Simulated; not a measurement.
System: cubic ReO₃. Method: Hartree–Fock (PAW).

Run with plane-wave cutoff 460 eV, 8×8×8 k mesh, Fermi–Dirac smearing 0.05 eV, no spin polarisation, scalar-relativistic PAW data made under PBE.

Pressure at four volumes; x = ln(V/12.532 Å³). One pressure is withheld.

```json
[
 {"V (Å³/atom)": "11.906", "x": "-0.0512", "P (GPa)": "19.75"},
 {"V (Å³/atom)": "12.532", "x": "0.0000", "P (GPa)": "0.04"},
 {"V (Å³/atom)": "12.845", "x": "0.0247", "P (GPa)": "-8.04"},
 {"V (Å³/atom)": "13.212", "x": "0.0528", "P (GPa)": "?"}
]
```

**Question.** Pass a parabola P(x) through the three rows shown, estimate the bulk modulus and its pressure derivative near zero pressure, and predict the withheld pressure.

**Answer.** Slopes between the rows: (0.04 − (19.75))/(0.0000 − (-0.0512)) = -384.96 and (-8.04 − (0.04))/(0.0247 − (0.0000)) = -327.13 GPa. Their difference over the span 0.0759 is c = 57.83/0.0759 = 761.9 GPa, so P(x) = 19.75 + (-384.96)(x − (-0.0512)) + 761.9 (x − (-0.0512))(x − (0.0000)). At the middle row B = −dP/dx = −[-384.96 + 761.9 × 0.0512] = 346.0 GPa, and B′ = dB/dP = 2c/B = 4.4. At x = 0.0528 the parabola gives -16.10 GPa; the run gives -16.24 GPa. The Birch–Murnaghan fit to the energies at all volumes has B0 = 344 GPa and B′ = 4.2.

Note: the run has no spin polarisation, so it can have missed a magnetic state.

Spin–orbit coupling is not included.
